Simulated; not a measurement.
in.yaml

```yaml
crystal:
  periodic: [false, false, false]
  atoms:
    - {symbol: Si, position_ang: [0.000000, -0.005984, 0.473213]}
    - {symbol: C, position_ang: [0.000000, -0.005984, -1.347043]}
    - {symbol: H, position_ang: [0.000000, 1.456501, 1.522564]}
    - {symbol: H, position_ang: [0.000000, -1.218473, 1.343189]}
basis:
  gaussian: {orbitals: cc-pVDZ}
magnetization: {spin_polarized: false, initial_magnetization: 2}
correlation: {method: ccsd_t, electrons: outside_noble_gas}
```

```sh
$ dft run in.yaml --threads 1 --pin off --events-out ev --progress --plain --max-ram 2393MiB
```

Log:

```
403 factors; integrals over basis functions are off by at most 1.3e-3 eV
mean field evaluation 1: about -8917.1950 eV, gradient 1.2e1 eV
mean field evaluation 2: about -8917.1967 eV, gradient 1.2e1 eV
mean field evaluation 4: about -8918.1748 eV, gradient 2.8e0 eV
mean field evaluation 8: about -8918.2191 eV, gradient 2.5e-1 eV
mean field evaluation 16: about -8918.2112 eV, gradient 4.2e-1 eV
mean field evaluation 32: about -8917.7706 eV, gradient 1.6e-1 eV
mean field evaluation 64: about -8917.7695 eV, gradient 5.1e-1 eV
mean field evaluation 96: about -8917.7701 eV, gradient 1.3e-1 eV
mean field evaluation 128: about -8917.7701 eV, gradient 2.1e-1 eV
mean field evaluation 160: about -8916.1851 eV, gradient 4.0e-2 eV
mean field evaluation 192: about -8916.2394 eV, gradient 5.1e-3 eV
mean field evaluation 224: about -8913.7136 eV, gradient 2.3e-1 eV
mean field evaluation 256: about -8916.1582 eV, gradient 3.0e0 eV
mean field evaluation 288: about -8918.2161 eV, gradient 5.2e-1 eV
mean field evaluation 320: about -8916.1852 eV, gradient 2.3e-2 eV
mean field evaluation 352: about -8917.7687 eV, gradient 3.5e-2 eV
mean field -8918.22093187 eV, -327.7385742589 hartree, gradient 7.5e-6 eV, S^2 2.000000; 12 other end points of the search recorded, 0 dependent functions left out
mean field evaluation 384: about -8918.3250 eV, gradient 3.1e-4 eV
mean field evaluation 416: about -8918.7614 eV, gradient 9.6e-1 eV
mean field evaluation 448: about -8918.2530 eV, gradient 1.8e0 eV
mean field evaluation 480: about -8918.3250 eV, gradient 3.3e-3 eV
mean field evaluation 512: about -8918.3205 eV, gradient 1.9e-1 eV
mean field evaluation 544: about -8917.7699 eV, gradient 2.5e-1 eV
determinant -8918.22093187 eV, -327.7385742589 hartree, with singles and doubles -8924.14497572 eV, -327.9562788551 hartree
determinant -8917.77039914 eV, -327.7220174865 hartree, with singles and doubles -8924.09563880 eV, -327.9544657565 hartree
determinant -8916.23938834 eV, -327.6657538772 hartree, with singles and doubles -8922.23397199 eV, -327.8860507634 hartree
determinant -8916.18516553 eV, -327.6637612260 hartree, with singles and doubles -8921.97395216 eV, -327.8764952106 hartree
determinant -8914.60049955 eV, -327.6055258251 hartree, with singles and doubles -8920.48486894 eV, -327.8217724116 hartree
determinant -8918.22093187 eV, -327.7385742589 hartree, with singles and doubles -8924.14549216 eV, -327.9562978339 hartree
determinant -8917.77039914 eV, -327.7220174865 hartree, with singles and doubles -8924.09672850 eV, -327.9545058024 hartree
determinant -8917.57842391 eV, -327.7149625269 hartree, with singles and doubles -8924.08626429 eV, -327.9541212498 hartree
determinant -8917.57842391 eV, -327.7149625269 hartree, with singles and doubles -8924.08775311 eV, -327.9541759629 hartree
unrestricted determinant -8918.77749249 eV, -327.7590274845 hartree, S^2 2.7124
6 core orbitals not correlated: weight in the atoms' cores, before any rotation towards them, 1.000 or more for the frozen orbitals, at most 0.000 for the correlated occupied ones
reference -8917.77039914 eV, -327.7220174865 hartree; 6, 4 occupied and 30, 32 virtual orbitals, 403 factors
second order -5.08370784 eV of doubles, -0.08723412 eV of singles
cycle   1  -6.32632730 eV  change    2.1e-6 eV  update   2.8e-6
perturbative correction -0.28327839 eV, -0.0104102889 hartree
Total energy: -8924.38000483 eV, -327.9649160155 hartree
```

Ran on 1 thread of Arm Neoverse N1, shared host: 11 s wall, 0.12 GiB peak host memory.
